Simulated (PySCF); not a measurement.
# hydrogen sulfide (H2S): electronic excitations at several levels of theory, part 2 of 2

PySCF 2.14.0. Atoms count from 0. The steps go on from the part before.

## 8. Excited states and response: PBE0/def2-TZVP

Job settings and geometry (Å):

```
{"job": {"kind": "uv", "xc": "PBE0", "basis": "def2-TZVP"}, "charge": 0, "multiplicity": 1}
S     -0.034438     0.554508     0.028476
H     -0.979734    -0.407843     0.006550
H      0.962473    -0.354282     0.005225
```

Method: TDDFT PBE0/def2-TZVP, vertical, gas phase, core orbitals frozen in the response.

Output:

```text
coarse grid: 2864 points
cycle   1  E = -399.2502494917  dE = -9.070e-02  |g| = 1.654e-01  |ddm| = 1.058e+00
cycle   2  E = -399.2529326093  dE = -2.683e-03  |g| = 1.573e-01  |ddm| = 3.418e-01
cycle   3  E = -399.2600883665  dE = -7.156e-03  |g| = 1.435e-02  |ddm| = 1.596e-01
cycle   4  E = -399.2601014357  dE = -1.307e-05  |g| = 1.074e-03  |ddm| = 4.571e-03
cycle   5  E = -399.2601017721  dE = -3.365e-07  |g| = 5.567e-04  |ddm| = 1.410e-03
final grid: 22496 points
cycle   6  E = -399.2611414640  dE = -6.950e-06  |g| = 4.778e-03  |ddm| = 1.150e-02
cycle   7  E = -399.2611422258  dE = -7.618e-07  |g| = 3.751e-03  |ddm| = 6.673e-03
cycle   8  E = -399.2611447603  dE = -2.535e-06  |g| = 2.537e-04  |ddm| = 3.418e-03
cycle   9  E = -399.2611447811  dE = -2.077e-08  |g| = 3.312e-05  |ddm| = 2.368e-04
cycle  10  E = -399.2611447814  dE = -3.046e-10  |g| = 5.735e-06  |ddm| = 2.595e-05
converged SCF energy = -399.2611447814

Static polarisability (au): isotropic 18.249, principal 14.824 19.544 20.380

Singlet excitations
state   eV       nm        f      main configurations
  1   6.0201    206.0   0.00000   H->L 1.00
  2   6.6926    185.3   0.02446   H->L+1 1.00
  3   9.6567    128.4   0.17050   H-1->L+1 0.96
  4   9.7577    127.1   0.11431   H-1->L 0.92
  5  10.9234    113.5   0.00000   H->L+2 1.00
  6  11.8306    104.8   0.44686   H-2->L+1 0.94
  7  11.9163    104.0   0.26662   H-2->L 0.87
  8  12.2938    100.9   0.10195   H->L+3 0.88, H->L+6 0.09
  9  13.4307     92.3   0.00401   H->L+4 0.61, H->L+6 0.37
 10  13.9167     89.1   0.00260   H-1->L+2 0.94

Triplet excitations (Tamm-Dancoff, eV): 5.4168 6.0029 7.6184 8.6246
```

Run time: 0.55 s. Hardware: 1 thread of Arm Neoverse V2, shared host; peak memory 0.25 GiB.

Key values: HOMO -7.48 eV, LUMO 0.54 eV; lowest singlet 6.02 eV.

## 9. Ultraviolet spectrum: PBE0/aug-cc-pVDZ

Job settings and geometry (Å):

```
{"job": {"kind": "uv", "xc": "PBE0", "basis": "aug-cc-pVDZ"}, "charge": 0, "multiplicity": 1}
S     -0.034438     0.554508     0.028476
H     -0.979734    -0.407843     0.006550
H      0.962473    -0.354282     0.005225
```

With the program's defaults for keys left out, this is: TDDFT PBE0/aug-cc-pVDZ, vertical, gas phase, core orbitals frozen in the response.

Output:

```text
coarse grid: 2864 points
cycle   1  E = -399.2390848005  dE = -7.741e-02  |g| = 1.561e-01  |ddm| = 2.540e+00
cycle   2  E = -399.2405079169  dE = -1.423e-03  |g| = 1.549e-01  |ddm| = 6.799e-01
cycle   3  E = -399.2484709396  dE = -7.963e-03  |g| = 3.758e-03  |ddm| = 3.413e-01
cycle   4  E = -399.2484747578  dE = -3.818e-06  |g| = 9.568e-04  |ddm| = 9.423e-03
final grid: 22496 points
cycle   5  E = -399.2524361564  dE = -2.906e-06  |g| = 2.915e-03  |ddm| = 4.252e-02
cycle   6  E = -399.2524363527  dE = -1.963e-07  |g| = 2.803e-03  |ddm| = 1.335e-02
cycle   7  E = -399.2524388782  dE = -2.526e-06  |g| = 6.772e-05  |ddm| = 6.576e-03
cycle   8  E = -399.2524388798  dE = -1.584e-09  |g| = 1.120e-05  |ddm| = 1.370e-04
cycle   9  E = -399.2524388798  dE = -5.025e-11  |g| = 7.042e-07  |ddm| = 1.843e-05
converged SCF energy = -399.2524388798

Static polarisability (au): isotropic 23.692, principal 23.479 23.710 23.888

Singlet excitations
state   eV       nm        f      main configurations
  1   5.9213    209.4   0.05821   H->L 0.99
  2   6.0971    203.3   0.00000   H->L+1 0.93
  3   7.5167    164.9   0.00000   H->L+2 0.94
  4   8.0752    153.5   0.00238   H->L+3 0.99
  5   8.5015    145.8   0.01788   H->L+4 0.91
  6   8.8929    139.4   0.11125   H-1->L 0.91
  7   8.9307    138.8   0.01995   H->L+5 0.96
  8   9.5839    129.4   0.05201   H-1->L+1 0.87, H->L+9 0.10
  9   9.7203    127.6   0.00000   H->L+6 0.98
 10   9.9017    125.2   0.06109   H->L+7 0.61, H->L+8 0.36

Triplet excitations (Tamm-Dancoff, eV): 5.5422 5.5677 7.4754 7.7756
```

It took 0.51 s on 1 thread of Arm Neoverse V2, shared host; peak memory 0.25 GiB.

Key values: HOMO -7.54 eV, LUMO -0.32 eV; lowest singlet 5.92 eV.

## 10. TDDFT and polarisability: PBE0/aug-cc-pVTZ

Job settings and geometry (Å):

```
{"job": {"kind": "uv", "xc": "PBE0", "basis": "aug-cc-pVTZ"}, "charge": 0, "multiplicity": 1}
S     -0.034438     0.554508     0.028476
H     -0.979734    -0.407843     0.006550
H      0.962473    -0.354282     0.005225
```

Level: TDDFT PBE0/aug-cc-pVTZ, vertical, gas phase, core orbitals frozen in the response.

Output:

```text
coarse grid: 2864 points
cycle   1  E = -399.2530479765  dE = -8.867e-02  |g| = 1.597e-01  |ddm| = 2.603e+00
cycle   2  E = -399.2547875314  dE = -1.740e-03  |g| = 1.618e-01  |ddm| = 6.484e-01
cycle   3  E = -399.2627349453  dE = -7.947e-03  |g| = 8.792e-03  |ddm| = 2.623e-01
cycle   4  E = -399.2627454603  dE = -1.052e-05  |g| = 1.244e-03  |ddm| = 1.859e-02
cycle   5  E = -399.2627458985  dE = -4.382e-07  |g| = 6.587e-04  |ddm| = 2.820e-03
final grid: 22496 points
cycle   6  E = -399.2680166727  dE = -7.678e-06  |g| = 4.192e-03  |ddm| = 2.865e-02
cycle   7  E = -399.2680173213  dE = -6.486e-07  |g| = 3.508e-03  |ddm| = 9.641e-03
cycle   8  E = -399.2680202109  dE = -2.890e-06  |g| = 2.514e-04  |ddm| = 5.133e-03
cycle   9  E = -399.2680202328  dE = -2.184e-08  |g| = 3.239e-05  |ddm| = 4.048e-04
cycle  10  E = -399.2680202331  dE = -3.273e-10  |g| = 3.772e-06  |ddm| = 4.554e-05
converged SCF energy = -399.2680202331

Static polarisability (au): isotropic 24.724, principal 24.489 24.618 25.065

Singlet excitations
state   eV       nm        f      main configurations
  1   5.9492    208.4   0.05802   H->L 0.98
  2   6.0295    205.6   0.00000   H->L+1 0.92
  3   7.3963    167.6   0.00000   H->L+2 0.92
  4   7.8497    157.9   0.00334   H->L+3 0.99
  5   8.1882    151.4   0.00420   H->L+4 0.97
  6   8.4315    147.0   0.02888   H->L+5 0.94
  7   8.8678    139.8   0.11247   H-1->L 0.95
  8   9.1543    135.4   0.00576   H->L+7 0.79, H->L+8 0.18
  9   9.2405    134.2   0.00000   H->L+6 0.97
 10   9.3467    132.7   0.00732   H-1->L+1 0.66, H->L+9 0.30

Triplet excitations (Tamm-Dancoff, eV): 5.4746 5.5624 7.3612 7.6228
```

It took 1 s on 1 thread of Arm Neoverse V2, shared host; peak memory 0.31 GiB.

In short: HOMO -7.57 eV, LUMO -0.33 eV; lowest singlet 5.95 eV.

## 11. TDDFT and polarisability: PBE0/def2-TZVPD

Job settings and geometry (Å):

```
{"job": {"kind": "uv", "xc": "PBE0", "basis": "def2-TZVPD"}, "charge": 0, "multiplicity": 1}
S     -0.034438     0.554508     0.028476
H     -0.979734    -0.407843     0.006550
H      0.962473    -0.354282     0.005225
```

Method: TDDFT PBE0/def2-TZVPD, vertical, gas phase, core orbitals frozen in the response.

Output:

```text
coarse grid: 2864 points
cycle   1  E = -399.2519297896  dE = -9.170e-02  |g| = 1.627e-01  |ddm| = 1.023e+00
cycle   2  E = -399.2539106972  dE = -1.981e-03  |g| = 1.597e-01  |ddm| = 2.974e-01
cycle   3  E = -399.2614950977  dE = -7.584e-03  |g| = 1.496e-02  |ddm| = 1.475e-01
cycle   4  E = -399.2615097990  dE = -1.470e-05  |g| = 1.130e-03  |ddm| = 5.890e-03
cycle   5  E = -399.2615101920  dE = -3.930e-07  |g| = 6.349e-04  |ddm| = 1.744e-03
final grid: 22496 points
cycle   6  E = -399.2625322562  dE = -7.101e-06  |g| = 4.893e-03  |ddm| = 1.696e-02
cycle   7  E = -399.2625328926  dE = -6.364e-07  |g| = 3.951e-03  |ddm| = 6.686e-03
cycle   8  E = -399.2625358051  dE = -2.912e-06  |g| = 2.928e-04  |ddm| = 3.496e-03
cycle   9  E = -399.2625358332  dE = -2.810e-08  |g| = 3.600e-05  |ddm| = 2.371e-04
cycle  10  E = -399.2625358335  dE = -3.668e-10  |g| = 6.375e-06  |ddm| = 2.935e-05
converged SCF energy = -399.2625358335

Static polarisability (au): isotropic 24.897, principal 24.625 24.712 25.354

Singlet excitations
state   eV       nm        f      main configurations
  1   5.9624    207.9   0.00000   H->L+1 0.99
  2   6.1583    201.3   0.05876   H->L 1.00
  3   7.5007    165.3   0.00000   H->L+2 1.00
  4   7.6903    161.2   0.00339   H->L+3 0.99
  5   7.9824    155.3   0.00088   H->L+4 0.98
  6   8.7294    142.0   0.08683   H->L+5 0.74, H->L+6 0.25
  7   9.0922    136.4   0.11371   H-1->L 0.95
  8   9.1957    134.8   0.00028   H-1->L+1 0.51, H->L+7 0.48
  9   9.3053    133.2   0.20349   H->L+6 0.73, H->L+5 0.23
 10   9.8099    126.4   0.14973   H->L+8 0.90

Triplet excitations (Tamm-Dancoff, eV): 5.3921 5.6816 7.4554 7.5675
```

Wall time 0.72 s (1 thread of Arm Neoverse V2, shared host); peak memory 0.31 GiB.

Key values: HOMO -7.55 eV, LUMO 0.02 eV; lowest singlet 5.96 eV.

## 12. Excited states and response: PBE0/6-31+G*

Job settings and geometry (Å):

```
{"job": {"kind": "uv", "xc": "PBE0", "basis": "6-31+G*"}, "charge": 0, "multiplicity": 1}
S     -0.034438     0.554508     0.028476
H     -0.979734    -0.407843     0.006550
H      0.962473    -0.354282     0.005225
```

Level: TDDFT PBE0/6-31+G*, vertical, gas phase, core orbitals frozen in the response.

Output:

```text
coarse grid: 2864 points
cycle   1  E = -399.2276766012  dE = -7.331e-02  |g| = 1.742e-01  |ddm| = 1.360e+00
cycle   2  E = -399.2317878660  dE = -4.111e-03  |g| = 1.544e-01  |ddm| = 5.065e-01
cycle   3  E = -399.2400421295  dE = -8.254e-03  |g| = 6.681e-03  |ddm| = 2.343e-01
cycle   4  E = -399.2400552683  dE = -1.314e-05  |g| = 2.390e-03  |ddm| = 1.067e-02
cycle   5  E = -399.2400570168  dE = -1.749e-06  |g| = 1.946e-04  |ddm| = 2.847e-03
final grid: 22496 points
cycle   6  E = -399.2207807489  dE = -2.224e-06  |g| = 2.928e-03  |ddm| = 1.194e-02
cycle   7  E = -399.2207814135  dE = -6.646e-07  |g| = 2.603e-03  |ddm| = 8.289e-03
cycle   8  E = -399.2207836981  dE = -2.285e-06  |g| = 5.138e-05  |ddm| = 3.913e-03
cycle   9  E = -399.2207836990  dE = -8.212e-10  |g| = 8.507e-06  |ddm| = 6.515e-05
converged SCF energy = -399.2207836990

Static polarisability (au): isotropic 17.216, principal 16.697 17.169 17.781

Singlet excitations
state   eV       nm        f      main configurations
  1   6.0552    204.8   0.07273   H->L 1.00
  2   6.2124    199.6   0.00000   H->L+1 1.00
  3   7.8242    158.5   0.00000   H->L+2 1.00
  4   8.0658    153.7   0.01712   H->L+3 1.00
  5   8.4532    146.7   0.01520   H->L+4 0.96
  6   9.1029    136.2   0.16822   H-1->L 0.95
  7   9.8712    125.6   0.29895   H->L+5 0.98
  8  10.2364    121.1   0.14309   H-1->L+1 0.87, H-2->L 0.09
  9  10.7538    115.3   0.00273   H-1->L+2 0.98
 10  11.1588    111.1   0.03001   H-1->L+3 0.96

Triplet excitations (Tamm-Dancoff, eV): 5.5928 5.5956 7.7695 7.8409
```

It took 0.35 s on 1 thread of Arm Neoverse V2, shared host; peak memory 0.31 GiB.

In short: HOMO -7.50 eV, LUMO -0.01 eV; lowest singlet 6.06 eV.

## 13. Side by side: electronic excitations

Excitations and ground-state properties, with basis size and wall time:

| run | lowest singlet (eV) | brightest (eV) | f | gap (eV) | α (Å³) | μ (D) | functions | time |
| --- | --- | --- | --- | --- | --- | --- | --- | --- |
| CAM-B3LYP/def2-SVPD | 6.07 | 9.68 | 0.183 | 9.65 | 3.64 | 1.06 | 43 | 1.1 s |
| wB97X-D/def2-SVPD | 6.16 | 9.20 | 0.154 | 11.16 | 3.61 | 1.10 | 43 | 0.94 s |
| LC-wPBE/def2-SVPD | 6.21 | 10.00 | 0.175 | 12.19 | 3.53 | 1.15 | 43 | 1.3 s |
| PBE0/6-31G* | 6.18 | 15.78 | 0.959 | 8.18 | 2.17 | 1.49 | 22 | 0.31 s |
| PBE0/def2-SVP | 6.40 | 12.35 | 0.612 | 8.40 | 2.13 | 1.35 | 28 | 0.35 s |
| PBE0/def2-TZVP | 6.02 | 11.83 | 0.447 | 8.02 | 2.70 | 1.16 | 49 | 0.55 s |
| PBE0/aug-cc-pVDZ | 5.92 | 8.89 | 0.111 | 7.22 | 3.51 | 1.08 | 45 | 0.51 s |
| PBE0/aug-cc-pVTZ | 5.95 | 8.87 | 0.112 | 7.23 | 3.66 | 1.04 | 96 | 1 s |
| PBE0/def2-TZVPD | 5.96 | 9.31 | 0.203 | 7.57 | 3.69 | 1.02 | 64 | 0.72 s |
| PBE0/6-31+G* | 6.06 | 9.87 | 0.299 | 7.49 | 2.55 | 1.51 | 26 | 0.35 s |

## 14. Results

The summary covers parts 1 to 2.

| quantity | value |
| --- | --- |
| point group | C2v |
| rotational constants (main isotopes) | 304.10, 265.67, 141.79 GHz |
| lowest singlet (CAM-B3LYP/def2-SVPD) | 6.07 eV (204 nm), f = 0.000 |
| brightest single state of those computed | state 9, 9.68 eV, f = 0.183 |
| lowest triplet | 5.58 eV |
| vertical ionisation energy (ΔSCF) | 10.46 eV |
| range of the lowest singlet | 5.92 to 6.40 eV |

**Reading.** Single values in the summary come from the first run of each kind that ended normally (CAM-B3LYP/def2-SVPD), which need not be the best level. Relaxing lowered the energy by 0.076 eV in 4 steps; the close pair that moved most is S0–H2, from 1.281 to 1.349 Å. The lowest singlet, at 6.07 eV, is HOMO→LUMO+1 0.97 and is dark; of the 10 states computed, the strongest absorption comes from state 9 at 9.68 eV (the last state computed is bright too, and its partners may lie past the list). The lowest triplet lies 0.50 eV below the lowest singlet (triplets in Tamm-Dancoff, singlets in full TDDFT). At CAM-B3LYP/def2-SVPD, the highest states lie near or above the ionisation energy, where they hang on the basis. The orbital energy would give 8.93 eV for ionisation, ΔSCF gives 10.46 eV. The lowest singlet runs from 5.92 eV (PBE0/aug-cc-pVDZ) to 6.40 eV (PBE0/def2-SVP), while the orbital gap spans 7.22 to 12.19 eV. The lowest state need not be the same one in every run. The runs solved for a few states only, so the brightest column depends on that window.
